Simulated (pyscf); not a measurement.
F–C(F)(O–Si(F)(F)–F)–Si(F)(F)–F (SMILES FC(F)(O[Si](F)(F)F)[Si](F)(F)F) → F–Si(F)(F)–Si(F)(F)–F (SMILES F[Si](F)(F)[Si](F)(F)F) + O=C(F)–F (SMILES O=C(F)F), gas phase, singlet surface. PySCF, gas phase, ωB97X-D3(BJ)/def2-SVP geometries. ΔG in kcal/mol from ωB97M-D3(BJ)/def2-TZVP energies (ideal gas, 1 atm, RRHO with modes under 100 cm⁻¹ raised to 100, one conformer, R ln 2 for chiral ones without a mode under 150 cm⁻¹).

```csv
T (K),ΔG
298,+22.1
600,+9.9
900,?
1200,-12.8
```

Question: Fit a line to the three values, predict ΔG at 900 K, and estimate where the reaction turns favourable at 1 atm of each gas.

Answer: Least squares gives ΔG = +33.4 − 38.6 × T/1000 K, so ΔS is about +162 J/(mol K) and ΔH about +33.4 kcal/mol over this range (ΔH at 298 K: +34.4). At 900 K the line gives -1.3; the computed value is -1.7. ΔG = 0 falls near 870 K; 1 kcal/mol in the energy moves that by 26 K. This is thermodynamics alone and says nothing of the barrier.
